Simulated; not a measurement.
Series CXY, Y = methyl, computed as singlets and as triplets. All species are isolated molecules in the gas phase. One relaxed conformer stands for each flexible species; it need not be the lowest. Strings in code marks are SMILES.

Quantity: adiabatic spin-state energy, in eV. The DFT solution of `C[C]C`, `C[C]C#N`, `C[C]Cl` and `[C-]#[N+][C]C` is unstable or spin-contaminated; the geometry comes from it. For a triplet the (2e,2o) space is a single restricted open-shell determinant. The restricted reference of `C[C]C`, `C[C]Cl`, `C[C]C#N`, `B[C]C` and `[C-]#[N+][C]C` is unstable towards unrestricted orbitals.

Level 1: frozen-core SC-NEVPT2@CASSCF(2e,2o)/cc-pVTZ // B3LYP-D3(BJ)/def2-TZVP
Level 2: BLYP/cc-pVTZ // B3LYP-D3(BJ)/def2-TZVP
Level 3: PBE0/cc-pVTZ // B3LYP-D3(BJ)/def2-TZVP
Level 4: r2SCAN/cc-pVTZ // B3LYP-D3(BJ)/def2-TZVP

```json
[
 {"species": "`C[C]C`: multiplicity 3 minus multiplicity 1", "level 1": "-0.066", "level 2": "0.075", "level 3": "-0.178", "level 4": "[?]"},
 {"species": "`C[C]C#N`: multiplicity 3 minus multiplicity 1", "level 1": "-0.74", "level 2": "-0.49", "level 3": "[?]", "level 4": "[?]"},
 {"species": "`C[C]Cl`: multiplicity 3 minus multiplicity 1", "level 1": "0.239", "level 2": "0.44", "level 3": "0.162", "level 4": "[?]"},
 {"species": "`B[C]C`: multiplicity 3 minus multiplicity 1", "level 1": "0.56", "level 2": "0.81", "level 3": "[?]", "level 4": "0.50"},
 {"species": "`[C-]#[N+][C]C`: multiplicity 3 minus multiplicity 1", "level 1": "0.074", "level 2": "0.063", "level 3": "-0.148", "level 4": "-0.281"}
]
```

Task: Some entries are withheld; supply them.

Result: 
- `C[C]C`: multiplicity 3 minus multiplicity 1, level 4: -0.317
- `C[C]C#N`: multiplicity 3 minus multiplicity 1, level 3: -0.72
- `C[C]C#N`: multiplicity 3 minus multiplicity 1, level 4: -0.81
- `C[C]Cl`: multiplicity 3 minus multiplicity 1, level 4: 0.040
- `B[C]C`: multiplicity 3 minus multiplicity 1, level 3: 0.54
